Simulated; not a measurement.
**Wurtzite CdSe: smallest direct gap on the k points sampled by level of theory**

No measured gap is used here.

```
level (code)           value (eV)  cell (Å³/atom)
---------------------  ----------  --------------
LDA+SOC             0.27           28.19
BLYP          (withheld)           28.19
PBEsol+SOC    (withheld)           28.19
PBE-D3(BJ)          0.63           28.56
PBE-D4              0.63           28.58
rVV10               0.26           29.90
r²SCAN+SOC          1.05           28.19
r²SCAN+rVV10        1.09           28.41
HSE06+SOC     (withheld)           28.19
```

What belongs in the gaps?


- BLYP, value (eV): 0.59
- PBEsol+SOC, value (eV): 0.42
- HSE06+SOC, value (eV): 1.47

Computed values are for a static lattice. Spin–orbit coupling is included only where a level's name says +SOC; with heavier elements it mostly lowers gaps and can invert bands.  Values are at the measured cell (atoms relaxed with PBEsol); PBE-D3(BJ) at the level's own equilibrium cell; PBE-D4 at the level's own relaxed cell; rVV10 at the level's own relaxed cell; r²SCAN+rVV10 at the level's own relaxed cell. Cutoffs and k meshes differ between the levels. The program's density-functional and Hartree–Fock values are scalar-relativistic unless marked +SOC, with PAW data made under PBE.
